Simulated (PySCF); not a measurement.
Gas-phase reaction: 2 Si₂H₅ + C₄H₈ (1-butene) + 2 SiCl₄ ⇌ 4 CH₃SiHCl₂ + 2 SiH

Method: PySCF energies plus ideal-gas RRHO corrections (1 bar). † marks an energy on the PBE0/def2-TZVP geometry and frequencies; other levels use their own. MP2 and CCSD(T) freeze the core. Open shells (unrestricted): Si₂H₅ (multiplicity 2), SiH (multiplicity 2); the rest are closed-shell singlets. Spin-orbit splitting is ignored; it lowers the true energy and changes the entropy of SiH. Si₂H₅: computed as isolated molecules; such fragments, hydroxides, amides, oligomers or adducts are transient or little studied in the gas. MP2 isn't extrapolated to the basis-set limit. CCSD(T) isn't extrapolated to the basis-set limit.

```json
[
 {"level": "BLYP/def2-TZVP†", "ΔH°(298 K), kJ": "(withheld)"},
 {"level": "CCSD(T)/def2-SVP†", "ΔH°(298 K), kJ": "66"},
 {"level": "HF/def2-TZVP†", "ΔH°(298 K), kJ": "-4"},
 {"level": "M06-2X/def2-TZVP†", "ΔH°(298 K), kJ": "38"},
 {"level": "MP2/def2-TZVPP†", "ΔH°(298 K), kJ": "(withheld)"},
 {"level": "PBE/def2-SVP", "ΔH°(298 K), kJ": "110"},
 {"level": "PBE0/def2-TZVP", "ΔH°(298 K), kJ": "(withheld)"},
 {"level": "ωB97M-V/def2-TZVP†", "ΔH°(298 K), kJ": "(withheld)"}
]
```

### Question
What belongs in the gaps?

### Answer

- BLYP/def2-TZVP†, ΔH°(298 K), kJ: 38
- MP2/def2-TZVPP†, ΔH°(298 K), kJ: 51
- PBE0/def2-TZVP, ΔH°(298 K), kJ: 72
- ωB97M-V/def2-TZVP†, ΔH°(298 K), kJ: 30
